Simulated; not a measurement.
Program: an electronic-structure code.

Input:

```yaml
crystal:
  periodic: [false, false, false]
  atoms:
    - { symbol: B, position_ang: [-0.183079, 0.051245, 0.468372] }
    - { symbol: C, position_ang: [0.178868, 0.389768, 1.946434] }
    - { symbol: H, position_ang: [-0.621339, 0.219251, 2.682675] }
    - { symbol: H, position_ang: [1.128536, -0.029516, 2.311608] }
    - { symbol: H, position_ang: [0.327133, 1.491711, 1.915849] }
    - { symbol: H, position_ang: [0.681483, -0.161013, -0.352278] }
    - { symbol: H, position_ang: [-1.323163, 0.161812, 0.070565] }
    - { symbol: P, position_ang: [-0.357998, -3.220085, 0.632765] }
    - { symbol: H, position_ang: [0.036086, -2.94122, -0.711729] }
    - { symbol: H, position_ang: [0.860869, -2.711989, 1.176718] }
    - { symbol: H, position_ang: [-1.045898, -1.968663, 0.773721] }
basis:
  gaussian: { orbitals: def2-SVP }
hamiltonian:
  xc: r2scan
  dispersion: d4
neb:
  order_check: false
  images: 9
  f_tol: 0.05
  max_iterations: 8
  initial_path: linear
  final_atoms:
    - { symbol: B, position_ang: [0.02701203, -1.06249468, -0.4262513] }
    - { symbol: C, position_ang: [-0.08915656, 0.60788204, 2.6522949] }
    - { symbol: H, position_ang: [-0.52813685, 1.0661163, 1.75553709] }
    - { symbol: H, position_ang: [0.99899014, 0.75565297, 2.64152659] }
    - { symbol: H, position_ang: [-0.51480546, 1.07931653, 3.54894654] }
    - { symbol: H, position_ang: [1.07932788, -0.47557878, -0.38414775] }
    - { symbol: H, position_ang: [-0.99687491, -0.47690074, -0.67655196] }
    - { symbol: P, position_ang: [-0.05465131, -2.82923719, 0.14122093] }
    - { symbol: H, position_ang: [-1.04642379, -3.45695676, -0.65448761] }
    - { symbol: H, position_ang: [1.11859858, -3.45875005, -0.34640042] }
    - { symbol: H, position_ang: [-0.31238176, -0.46774864, 2.66301299] }
  relax_end_points: true
```

Command:

```bash
$ dft run input.yaml --threads 2 --pin off --max-ram 3072MiB --backend cpu --events-out ev --progress --plain --runs-dir out
```

Question: What does the program answer?

Answer: The program refused the input.

```
Error: invalid value for `basis.gaussian`: such a run doesn't read neb.relax_end_points; remove what it names
```

Timing: the r2SCAN-D4/def2-SVP path search behind this (11 atoms in its input) lasted 0.03 s of wall time on 2 threads of Arm Neoverse V1. The host was shared, so the time is rough. The program was a development build.
